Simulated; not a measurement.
Breaking the O1–H2 bond in H2O (SMILES O) (multiplicity 1 held, fragments rigid). Energies count from the point at 0.963 Å.
Geometry at that point (charge 0, multiplicity 1):
```json
[
 {"atom": "O", "x (Å)": "-0.0006", "y (Å)": "0.1169", "z (Å)": "0.0000"},
 {"atom": "H", "x (Å)": "-0.7628", "y (Å)": "-0.4711", "z (Å)": "0.0000"},
 {"atom": "H", "x (Å)": "0.7672", "y (Å)": "-0.4639", "z (Å)": "0.0000"}
]
```

R- and RO- levels are restricted; in cc, def2 and unpolarised 6-31G sets they are followed outwards from rest. Unrestricted levels (U-) break spin symmetry where that is lower. Active spaces are followed from a long bond inwards. Curves can end on different states.

Correlated levels freeze the cores.

Run with an electronic-structure code (Gaussian orbitals).

Energies in kcal/mol.

| R (Å) | U-CCSD/cc-pVDZ | R-CCSDT/cc-pVDZ | FIC-MRCISD on CASSCF(2,2)/cc-pVDZ | FIC-MRCISD+Q on CASSCF(2,2)/cc-pVDZ |
|---|---|---|---|---|
| 0.770 | 37.4 | 37.7 | 37.4 | 37.6 |
| 0.866 | 7.3 | 7.4 | 7.3 | 7.4 |
| 0.963 | 0.0 | 0.0 | 0.0 | 0.0 |
| 1.059 | 4.6 | 4.4 | 4.5 | 4.5 |
| 1.155 | 15.0 | 14.7 | 14.8 | 14.8 |
| 1.300 | 34.8 | 34.0 | 34.2 | 34.2 |
| 1.444 | 55.1 | 53.4 | 53.4 | 53.5 |
| 1.685 | 83.7 | 79.5 | 79.0 | 79.5 |
| 1.925 | 101.8 | 96.5 | 95.3 | 96.0 |
| 2.214 | 110.4 | 107.3 | 105.5 | 106.4 |
| 2.599 | 112.9 | 112.7 | 110.7 | 111.7 |
| 3.081 | 113.5 | 114.4 | 112.5 | 113.5 |

Doubts at one or more of the structures used: a spin-contaminated determinant (U-CCSD/cc-pVDZ); T1 above 0.05 (U-CCSD/cc-pVDZ); a restricted determinant that unrestricted orbitals would lower (R-CCSDT/cc-pVDZ); other coupled-cluster roots lie near (R-CCSDT/cc-pVDZ).

The program is an electronic-structure code.
